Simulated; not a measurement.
Seven cases of atomisation energy with Al to Br (electronic energies, kcal/mol); geometries: B3LYP-D3(BJ)/def2-TZVP. The cases were drawn at random from those of this class that have a high level and all functionals, leaving out states under which another spin lies or may lie. Left out are anions, K, Ca, elements past Kr, ionisation of Li, Na and Mg, pi-pi* triplets of linear molecules and other triplets made from a closed-shell parent. Runs that doubt their state, and full CI more than 15 mEh from coupled cluster, are set aside; a case stays where another high level and all functionals remain. AFQMC serves as high level only in triple zeta or larger, with a steady walk, a bar under 0.8 kcal/mol and agreement with other high levels or trials where they ran; where none ran, an unstable determinant or (outside 3d species) a high T1 diagnostic also bars it, so strongly correlated cases are thinned. No case was kept or dropped by the size of a functional's miss. High levels with a bar over 0.5 kcal/mol are left out too, and the seventh case lies inside the range of the six. Affinities count positive where energy is released, gaps as the second state minus the first. B3LYP is by the program in def2-TZVPD. High levels: P = CCSD(T)/CBS(cc-pV(Q+d)Z,cc-pV(5+d)Z) + [CCSDT(Q) - CCSD(T)]/cc-pV(5+d)Z + [CCSDTQ - CCSDT(Q)]/cc-pV(D+d)Z + core + X2C; Q = CCSD(T)/CBS(cc-pV(Q+d)Z,cc-pV(5+d)Z) + [CCSDT(Q) - CCSD(T)]/cc-pV(D+d)Z + core + X2C; R = CCSD(T)/CBS(cc-pV(Q+d)Z,cc-pV(5+d)Z) + [CCSDT(Q) - CCSD(T)]/cc-pV(Q+d)Z + [CCSDTQ - CCSDT(Q)]/cc-pV(D+d)Z + core + X2C; S = CCSD(T)/CBS(cc-pV(Q+d)Z,cc-pV(5+d)Z) + [CCSDT(Q) - CCSD(T)]/cc-pV(T+d)Z + core + X2C; T = CCSD(T)/CBS(cc-pV(T+d)Z,cc-pV(Q+d)Z) + [CCSDT(Q) - CCSD(T)]/cc-pV(D+d)Z + core + X2C; U = CCSD(T)/CBS(cc-pVQZ,cc-pV5Z) + [CCSDT(Q) - CCSD(T)]/cc-pVQZ + [CCSDTQ - CCSDT(Q)]/cc-pVDZ. Open shells are spin-unrestricted; no spin-orbit coupling. Correlated methods leave the cores frozen (noble-gas shells, and filled d and f shells in the p block). Rows without X2C or -DK are non-relativistic. CBS(X,Y): correlation extrapolated as X^-3, Hartree-Fock from the larger set (Q,5: extrapolated as (X+1)exp(-9√X)). A bracket is a step between two methods taken in the basis named. Functionals run without relativity, which enters their misses. 'core' is core correlation in cc-pwCVTZ (1s frozen past Ne), 'X2C' scalar relativity in cc-pVTZ-DK, both at CCSD(T). For partners of very few electrons the exact lower level stands in for a higher one. The T1 diagnostic of CS ([C-]#[S+], singlet) reaches 0.025 in the sets run. The restricted determinant of C3H2ClF (C=C=C(F)Cl, singlet) is unstable towards broken spin symmetry in at least one set run. The restricted determinant of CH2S (C=S, singlet) is unstable towards broken spin symmetry in at least one set run. The UHF reference of GaO ([O]=[Ga], doublet) is spin-contaminated (<S^2> up to 0.05 over the pure value in the sets run). The determinant of GaO ([O]=[Ga], doublet) is a saddle point of the SCF energy; a lower one exists, which strains HF and MP2.

| case | B3LYP | level | high level |
|---|---|---|---|
| C2H4OS (1,3-oxathietane, SMILES S1COC1) | 701.9 | T | 712.6 |
| GaO (SMILES [O]=[Ga], doublet) | 98.3 | U | 101.3 |
| CH3Cl (chloromethane, SMILES ClC) | 392.3 | S | 396.0 |
| HBOCl (SMILES ClB[O], doublet) | 333.9 | Q | 333.1 |
| C3H2ClF (SMILES C=C=C(F)Cl) | 679.0 | T | 684.7 |
| CH2S (SMILES C=S) | 322.6 | R | 326.1 |
| CS (SMILES [C-]#[S+]) | 166.3 | P | withheld |

Question: Fit a straight line from B3LYP to the high level over the first six rows by least squares, predict the seventh, and compare with the calculation.

Answer: Means: B3LYP 421.33, high level 425.63. Sxx = 267696, Sxy = 270815, slope 1.0116, intercept -0.59 kcal/mol; residual standard deviation 3.0 kcal/mol. Seventh row: 1.0116·(166.3) -0.59 = 167.6 kcal/mol. The calculation gave 172.1 kcal/mol: the line differs from it by -4.5, B3LYP itself by -5.8.
